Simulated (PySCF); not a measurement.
Input file for PySCF: R-HF/STO-3G on C2H6 (SMILES CC), a point of a bond scan (R = 4.121 Å).

```python
from pyscf import gto, scf, dft, mp
from pyscf.data.elements import chemcore

mol = gto.M(
    atom='''
    C    -0.75865626    0.08123672   -0.01306026
    C     3.33808754   -0.35744157    0.05746514
    H    -1.21870224   -0.60097645   -0.73077537
    H    -1.04441455    1.09685832   -0.29417772
    H    -1.19697452   -0.12537619    0.96538764
    H     3.62384583   -1.37306317    0.33858260
    H     3.79813352    0.32477160    0.77518025
    H     3.77640580   -0.15082866   -0.92098276
    ''',
    basis='sto-3g',
    charge=0, spin=0, verbose=3, max_memory=1800)
mf = scf.RHF(mol)
mf.conv_tol = 1e-8
mf.max_cycle = 100
mf.kernel()
if not mf.converged:
    mf = mf.newton().run(mf.mo_coeff, mf.mo_occ)
```

Program output:

```
converged SCF energy = -77.8640725618289
```

The calculation finished and met its thresholds.

Cost: very roughly 0.04 core-seconds.
